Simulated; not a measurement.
Worked example: the enthalpy of C4H9N → C4H6 + NH3

Species: C4H9N (cyclobutylamine) `NC1CCC1`, singlet; C4H6 `C1=CCC1`, singlet; NH3 (ammonia) `N`, singlet. 

Shapes, held fixed at every level: PBE0-D4/def2-TZVP. Flexible molecules stand in one conformer, not always the lowest. Programs: an electronic-structure code. The zero-point and thermal terms to 298 K, harmonic and unscaled (PBE0-D4/def2-TZVP), stand in the table.

At CCSD/def2-TZVPP; 1 Eh = 2625.50 kJ/mol:

| species | energy (Eh) | H(298 K) − E (kJ/mol) | tabulated ΔfH (kJ/mol) |
| --- | --- | --- | --- |
| C4H9N | -212.150391 | 353.4 | +41.2 |
| C4H6 | -155.648676 | 240.2 | +156.9 |
| NH3 | -56.468338 | 100.5 | -45.6 |

Work out the reaction enthalpy at 298 K from the calculation and from the table of heats.


1. Electronic: (-155.648676) + (-56.468338) − [(-212.150391)] = 0.033377 Eh = +87.6 kJ/mol.
2. Zero-point and thermal: (240.2) + (100.5) − [(353.4)] = -12.7 kJ/mol.
3. Computed ΔH = +74.9 kJ/mol.
4. From the heats of formation (Active Thermochemical Tables, CRC Handbook of Chemistry and Physics): (156.9) + (-45.6) − [(41.2)] = +70.1 kJ/mol.
5. Computed less tabulated: +4.8 kJ/mol. Tabulated heats carry uncertainties of their own.

Cost: 6 timed runs behind this (inputs of 4 to 14 atoms) needed 1.6 s to 3.5 min of wall time each (median 89 s), on 2 to 4 threads of AMD EPYC 7R13 or Arm Neoverse V1 (where recorded). Launch command of the longest: `dft run in.yaml --threads 4 --pin off --events-out ev --progress --plain --max-ram 10444MiB`. Some hosts were shared, and the program was a development build.
